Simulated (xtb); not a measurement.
**C3H4N− (SMILES C[CH-]C#N) at GFN2-xTB**

What is the vertical singlet–triplet gap of C3H4N− at GFN2-xTB? 

The calculation is run with xtb 6.7.1.

3 further runs of the same task are left out: 1 that didn't finish, 2 set aside as unsound or not needed.

## (1) Starting point

C3H4N−: 8 atoms, total charge -1, spin state singlet. SMILES: `C[CH-]C#N`. The coordinates come from a GFN2-xTB relaxation.

Bond lengths: C1–C2 1.502 Å, C2–C3 1.351 Å, C3–N4 1.178 Å, C1–H5 1.093 Å, C1–H6 1.102 Å, C1–H7 1.113 Å, C2–H8 1.092 Å. Angles: C1–C2–C3 121.2°, C2–C3–N4 174.2°, C1–C2–H8 115.9°, C3–C2–H8 117.6°, C2–C1–H5 110.2°, C2–C1–H6 111.7°, C2–C1–H7 114.6°, H5–C1–H6 107.5°, H5–C1–H7 106.7°, H6–C1–H7 105.8°.

## (2) Energy and gradient at GFN2-xTB

.CHRG reads:

```
-1
```

.UHF reads:

```
0
```

geom.xyz reads:

```xyz
8

C     -0.57920000     0.70994000    -0.28461000
C     -0.00524000    -0.42865000     0.50902000
C      1.05963000    -1.12795000     0.06011000
N      1.91402000    -1.82866000    -0.34797000
H     -0.38224000     0.56354000    -1.34997000
H     -1.67167000     0.78532000    -0.15697000
H     -0.17222000     1.71153000    -0.01838000
H     -0.16308000    -0.38508000     1.58876000
```

The run is started by

```bash
$ xtb geom.xyz --grad --json --gfn2 --parallel 1 > geom.out 2> xtb.err
```

Log, cut to the lines that bear on the results:

```text
* xtb version 6.7.1
[...]
          :  # basis functions                  20          :
[...]
          :  # electrons                        22          :
[...]
          :  Hamiltonian                  GFN2-xTB          :
[...]
          :  net charge                         -1          :
          :  unpaired electrons                  0          :
[...]
   *** convergence criteria satisfied after 11 iterations ***
[...]
         ::                     SUMMARY                     ::
         :::::::::::::::::::::::::::::::::::::::::::::::::::::
         :: total energy             -11.490036586475 Eh    ::
         :: gradient norm              0.000375956274 Eh/a0 ::
         :: HOMO-LUMO gap              3.577308480656 eV    ::
         ::.................................................::
         :: SCC energy               -11.693023678325 Eh    ::
         :: -> isotropic ES            0.148158759892 Eh    ::
         :: -> anisotropic ES          0.015330186825 Eh    ::
         :: -> anisotropic XC          0.013849175870 Eh    ::
         :: -> dispersion             -0.004233381658 Eh    ::
         :: repulsion energy           0.202987091849 Eh    ::
         :: add. restraining           0.000000000000 Eh    ::
         :: total charge              -1.000000000000 e     ::
         :::::::::::::::::::::::::::::::::::::::::::::::::::::
[...]
        11        2.0000           -0.0690316              -1.8784 (HOMO)
        12                          0.0624321               1.6989 (LUMO)
[...]
     #   Z          covCN         q      C6AA      α(0)
     1   6 C        3.750    -0.036    21.277     6.579
     2   6 C        2.882    -0.228    34.113     9.575
     3   6 C        1.896     0.046    29.936     8.836
     4   7 N        0.911    -0.552    34.956     8.551
     5   1 H        0.924    -0.029     3.604     2.969
     6   1 H        0.923    -0.049     4.073     3.156
     7   1 H        0.921    -0.061     4.374     3.271
     8   1 H        0.924    -0.091     5.263     3.587
[...]
     #   Z sym  total        # sym  WBO       # sym  WBO       # sym  WBO
 ---------------------------------------------------------------------------
     1   6 C    3.972 --     2 C    1.000     5 H    0.989     6 H    0.980
                             7 H    0.968
     2   6 C    3.659 --     3 C    1.436     1 C    1.000     8 H    0.946
                             4 N    0.264
     3   6 C    3.945 --     4 N    2.476     2 C    1.436
     4   7 N    2.813 --     3 C    2.476     2 C    0.264
     5   1 H    0.999 --     1 C    0.989
     6   1 H    0.998 --     1 C    0.980
     7   1 H    0.996 --     1 C    0.968
     8   1 H    0.992 --     2 C    0.946
 ---------------------------------------------------------------------------
[...]
molecular dipole:
                 x           y           z       tot (Debye)
 q only:       -1.639       1.712      -0.016
   full:       -1.985       2.255       0.130       7.643
molecular quadrupole (traceless):
[...]
          | TOTAL ENERGY              -11.490036586475 Eh   |
          | GRADIENT NORM               0.000375956274 Eh/α |
          | HOMO-LUMO GAP               3.577308480656 eV   |
           -------------------------------------------------
[...]
```

Standard error:

```text
normal termination of xtb
```

Wall time 0.038 s (1 thread of Intel Xeon Platinum 8488C (Sapphire Rapids), shared host).

## (3) The triplet: a single-point energy at GFN2-xTB

coord reads:

```
$coord
     -1.094529371383      1.341592164917     -0.537834952330  c
     -0.009902164893     -0.810031103321      0.961908391957  c
      2.002410493437     -2.131516582272      0.113591437351  c
      3.616973597056     -3.455666575058     -0.657567999586  n
     -0.722328913877      1.064936260272     -2.551073576461  h
     -3.158998470753      1.484039720191     -0.296630309783  h
     -0.325448633183      3.234322954081     -0.034733166171  h
     -0.308176536404     -0.727695736071      3.002321277760  h
$end
```

The run is started by

```bash
$ xtb --chrg -1 --uhf 2 --sp --cma -- coord | tee coord.out
```

Log, cut to the lines that bear on the results:

```text
* xtb version 6.7.1
[...]
          :  # basis functions                  20          :
[...]
          :  # electrons                        22          :
[...]
          :  Hamiltonian                  GFN2-xTB          :
[...]
          :  net charge                         -1          :
          :  unpaired electrons                  2          :
[...]
   *** convergence criteria satisfied after 11 iterations ***
[...]
         ::                     SUMMARY                     ::
         :::::::::::::::::::::::::::::::::::::::::::::::::::::
         :: total energy             -11.325508820516 Eh    ::
         :: gradient norm              0.251264027248 Eh/a0 ::
         :: HOMO-LUMO gap              1.146557363729 eV    ::
         ::.................................................::
         :: SCC energy               -11.528495912361 Eh    ::
         :: -> isotropic ES            0.157971048779 Eh    ::
         :: -> anisotropic ES          0.012763917838 Eh    ::
         :: -> anisotropic XC          0.013120561230 Eh    ::
         :: -> dispersion             -0.004148530095 Eh    ::
         :: repulsion energy           0.202987091845 Eh    ::
         :: add. restraining           0.000000000000 Eh    ::
         :: total charge              -1.000000000000 e     ::
         :::::::::::::::::::::::::::::::::::::::::::::::::::::
[...]
        12        1.0000            0.1074308               2.9233 (HOMO)
        13                          0.1495660               4.0699 (LUMO)
[...]
     #   Z          covCN         q      C6AA      α(0)
     1   6 c        3.750    -0.065    21.805     6.660
     2   6 c        2.882    -0.092    30.307     9.025
     3   6 c        1.896    -0.089    33.554     9.355
     4   7 n        0.911    -0.581    35.924     8.668
     5   1 h        0.924    -0.007     3.178     2.788
     6   1 h        0.923    -0.040     3.847     3.067
     7   1 h        0.921    -0.036     3.773     3.038
     8   1 h        0.924    -0.090     5.240     3.580
[...]
          | TOTAL ENERGY              -11.325508820516 Eh   |
          | GRADIENT NORM               0.251264027248 Eh/α |
          | HOMO-LUMO GAP               1.146557363729 eV   |
           -------------------------------------------------
[...]
```

Standard error:

```text
normal termination of xtb
```

Wall time 0.039 s (1 thread of Intel Xeon Platinum 8488C (Sapphire Rapids), shared host).

## (4) Summary of results

At GFN2-xTB:

```
                                        quantity          value
                           singlet: total energy   -11.49004 Eh
                            singlet: HOMO energy       -1.88 eV
                            singlet: LUMO energy        1.70 eV
                          singlet: HOMO–LUMO gap        3.58 eV
                      singlet: dispersion energy  -11.11 kJ/mol
               singlet: largest force on an atom     0.012 eV/Å
         singlet: mean polarisability (D4 model)     46.5 bohr³
                           triplet: total energy   -11.32551 Eh
            triplet: HOMO energy (partly filled)        2.92 eV
                            triplet: LUMO energy        4.07 eV
                      triplet: dispersion energy  -10.89 kJ/mol
         triplet: mean polarisability (D4 model)     46.2 bohr³
vertical energy of the triplet above the singlet       4.477 eV
```

What this shows: The method runs without spin polarisation, so open shells lack the exchange term that lowers high spin: such gaps come out too high and can have the wrong sign. At this shape the triplet lies 4.48 eV (432 kJ/mol) above the singlet. For an anion a state so high probably lies above electron detachment. Mulliken charges (singlet) run from -0.55 on N4 to +0.05 on C3. Mulliken charges (triplet) run from -0.58 on N4 to -0.01 on H5. The HOMO (triplet) lies at positive energy, 2.92 eV: the electron is unbound at this level or held by a compact basis; values depend on the basis.
